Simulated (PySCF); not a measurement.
**[BH4]− (SMILES [H][B-]([H])([H])[H]): CCSDT(Q)/STO-6G**

Aim: the energy change on altering one bond length of [BH4]− at CCSDT(Q)/STO-6G, from 2 runs. 

Program for the calculation: PySCF 2.14.0.

10 further runs of the same task are left out: 1 that didn't finish, 9 set aside as unsound or not needed.

## Step 1: The system as given

[BH4]− has 5 atoms, charge -1, and is taken as a singlet. SMILES: `[H][B-]([H])([H])[H]`. The coordinates come from a GFN2-xTB relaxation.

Bond lengths: B1–H2 1.229 Å, B1–H3 1.229 Å, B1–H4 1.229 Å, B1–H5 1.229 Å. Angles: H2–B1–H3 109.5°, H2–B1–H4 109.5°, H2–B1–H5 109.5°, H3–B1–H4 109.5°, H3–B1–H5 109.5°, H4–B1–H5 109.5°.

## Step 2: The energy at CCSDT(Q)/STO-6G

The input, calc.py:

```python
from pyscf import gto, scf, cc

mol = gto.M(
    atom='''
B        0.000000      -0.000190      -0.000050
H        0.011880      -0.020580       1.229120
H        1.154650       0.011840      -0.420810
H       -0.587600       1.007810      -0.387560
H       -0.578930      -0.998880      -0.420690
''',
    basis='sto-6g',
    max_memory=1860,
    charge=-1,
    verbose=3,
)

mf = scf.RHF(mol)
mf.conv_tol = 1e-10
mf.kernel()
if not mf.converged:
    mf = mf.newton().run(mf.mo_coeff, mf.mo_occ)

mycc = cc.CCSDT(mf, frozen=1)
mycc.kernel()
e_bracket, e_q = mycc.ccsdt_q()
etot = mycc.e_tot + e_q
print('E = %.10f Eh' % etot)
```

The run is started by

```sh
$ OMP_NUM_THREADS=1 python calc.py
```

Standard output:

```text
converged SCF energy = -26.812694926634
_make_eris_incore_RCCSDT

WARN: A large `blksize` is being used, which may cause large memory consumption
      for storing contraction intermediates. If memory is sufficient, consider using
      `pyscf.cc.rccsdt_highm.RCCSDT` instead.

WARN: A large `blksize_oovv` is being used, which may cause large memory consumption
      for storing contraction intermediates. If memory is sufficient, consider using
      `pyscf.cc.rccsdt_highm.RCCSDT` instead.

WARN: A large `blksize_oooo` is being used, which may cause large memory consumption
      for storing contraction intermediates. If memory is sufficient, consider using
      `pyscf.cc.rccsdt_highm.RCCSDT` instead.

RCCSDT converged
E(RCCSDT) = -26.88174642045854   E_corr = -0.06905149382454143
E_corr(same-spin) = -0.000727073181622158
E_corr(oppo-spin) = -0.0683244206429193
_make_eris_incore_RCCSDT
E = -26.8817208403 Eh
```

Wall time 0.58 s (1 thread of Arm Neoverse V2, shared host); peak memory 0.1 GiB.

## Step 3: The distorted shape, same level

The input, run.py:

```python
from pyscf import gto, cc

mol = gto.M(
    atom='''
B      0.888343    -1.524270     0.585749
H      0.910793    -1.562802     2.908544
H      3.070316    -1.501537    -0.209372
H     -1.110403     1.904485    -0.732382
H     -0.205676    -3.411521    -0.209145
''',
    unit='bohr',
    spin=0,
    charge=-1,
    max_memory=1860,
    basis='sto-6g',
    verbose=3,
)

mf = mol.RHF()
mf.conv_tol = 1e-10
mf.kernel()
if not mf.converged:
    mf = mf.newton().run(mf.mo_coeff, mf.mo_occ)

mycc = cc.CCSDT(mf, frozen=1)
mycc.kernel()
e_bracket, e_q = mycc.ccsdt_q()
e_final = mycc.e_tot + e_q
print('E(%s) = %.9f' % ('CCSDT(Q)', e_final))
```

The run is started by

```sh
$ OMP_NUM_THREADS=1 python run.py
```

Standard output:

```text
converged SCF energy = -26.6281039974184
_make_eris_incore_RCCSDT

WARN: A large `blksize` is being used, which may cause large memory consumption
      for storing contraction intermediates. If memory is sufficient, consider using
      `pyscf.cc.rccsdt_highm.RCCSDT` instead.

WARN: A large `blksize_oovv` is being used, which may cause large memory consumption
      for storing contraction intermediates. If memory is sufficient, consider using
      `pyscf.cc.rccsdt_highm.RCCSDT` instead.

WARN: A large `blksize_oooo` is being used, which may cause large memory consumption
      for storing contraction intermediates. If memory is sufficient, consider using
      `pyscf.cc.rccsdt_highm.RCCSDT` instead.

RCCSDT converged
E(RCCSDT) = -26.7352761121862   E_corr = -0.1071721147677741
E_corr(same-spin) = -0.00133710661055632
E_corr(oppo-spin) = -0.105835008157218
_make_eris_incore_RCCSDT
E(CCSDT(Q)) = -26.734954662
```

Run time: 0.68 s. Hardware: 1 thread of Arm Neoverse V2, shared host; peak memory 0.12 GiB.

## Step 4: Outcome

At CCSDT(Q)/STO-6G, 1 core orbital frozen:

| quantity | value |
| --- | --- |
| first shape: total energy | -26.88172 Eh |
| first shape: HOMO energy (Hartree–Fock orbitals) | -2.28 eV |
| first shape: LUMO energy (Hartree–Fock orbitals) | 28.38 eV |
| first shape: HOMO–LUMO gap (to an unbound level, set by the basis) | 30.65 eV |
| first shape: correlation energy (1 core orbital frozen) | -69.0 mEh |
| first shape: T1 diagnostic | 0.004 |
| distorted shape: total energy | -26.73495 Eh |
| distorted shape: HOMO energy (Hartree–Fock orbitals) | 1.80 eV |
| distorted shape: LUMO energy (Hartree–Fock orbitals) | 15.46 eV |
| distorted shape: HOMO–LUMO gap (to an unbound level, set by the basis) | 13.66 eV |
| distorted shape: correlation energy (1 core orbital frozen) | -106.9 mEh |
| distorted shape: T1 diagnostic | 0.043 |
| energy change with the B1–H4 bond stretched from 1.229 to 2.213 Å | 3.994 eV |

**Reading.** With the B1–H4 bond stretched from 1.229 to 2.213 Å the energy rises by 3.99 eV (385 kJ/mol). The first shape isn't relaxed at this level, so the change isn't measured from a minimum. The minimal basis adds a large error of its own. The T1 diagnostic (distorted shape) of 0.043 is above the customary mark for such species, so a single reference may not serve. Mulliken charges (distorted shape) of the mean-field density run from -0.49 on H4 to +0.04 on B1; they depend strongly on the basis. The HOMO (distorted shape) lies at positive energy, 1.80 eV: the electron is unbound at this level or held by a compact basis; values depend on the basis.
